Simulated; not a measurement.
## Relaxing MgIr

Method: DFT PBE, scalar-relativistic, plane waves, PAW. Cutoff 420 eV, Γ-centred k mesh, Gaussian smearing, no spin polarisation in the final step.

The start puts MgIr on the CoSn structure type (P6/mmm, No. 191), with Mg in place of Co, Ir in place of Sn, at a guessed volume.

```yaml
crystal:
  lattice:
    - [5.03492, 0.00000, 0.00000]
    - [-2.51746, 4.36037, 0.00000]
    - [0.00000, 0.00000, 4.06227]
  atoms:
    - { symbol: Mg, position: [0.50000, 0.00000, 0.00000] }
    - { symbol: Mg, position: [0.50000, 0.50000, 0.00000] }
    - { symbol: Mg, position: [0.00000, 0.50000, 0.00000] }
    - { symbol: Ir, position: [0.00000, 0.00000, 0.00000] }
    - { symbol: Ir, position: [0.33333, 0.66667, 0.50000] }
    - { symbol: Ir, position: [0.66667, 0.33333, 0.50000] }
```

Cell and atoms relax at zero pressure; the relaxation can't lower the symmetry of the start. After a coarse first stage the cell is made exact in the group found at 0.06 Å.

The zero of energy is the elements' standard structures at the same level; no fitted shifts are applied.

Question: Which crystal results?

Answer: It keeps P6/mmm (No. 191). The result has the CoSn (Mg on Co sites) structure. Conventional cell: a = 5.337 Å, c = 4.319 Å. Around Mg lie 6 Ir at 2.65–2.67 Å and 4 Mg at 2.67 Å; Ir on Wyckoff site a (1 atom of the primitive cell) is coordinated by 6 Mg at 2.67 Å; Ir on Wyckoff site d (2 atoms of the primitive cell) is coordinated by 6 Mg at 2.65 Å and 3 Ir at 3.08 Å.

```
Mg Ir
1.0
     5.33702    0.00000    0.00000
    -2.66851    4.62200    0.00000
     0.00000    0.00000    4.31886
Mg Ir
3 3
Direct
  0.50000 0.00000 0.00000
  0.50000 0.50000 0.00000
  0.00000 0.50000 0.00000
  0.00000 0.00000 0.00000
  0.33333 0.66667 0.50000
  0.66667 0.33333 0.50000
```

Question: What are its volume, energy, density and gap?

Answer: The volume per atom is 17.76 Å³. The density is 10.12 g/cm³. The energy over the elements is 0.67 eV/atom and the gap on the 12×12×10 mesh is 0 eV (a metal).

The final run used a 12×12×10 mesh on its 6-atom cell and 0.10 eV smearing. For metals, differences of a few meV/atom aren't resolved. Spin–orbit coupling is left out. A structure relaxed within its symmetry needn't be a true minimum. The steps took about 2.9 core-minutes in all.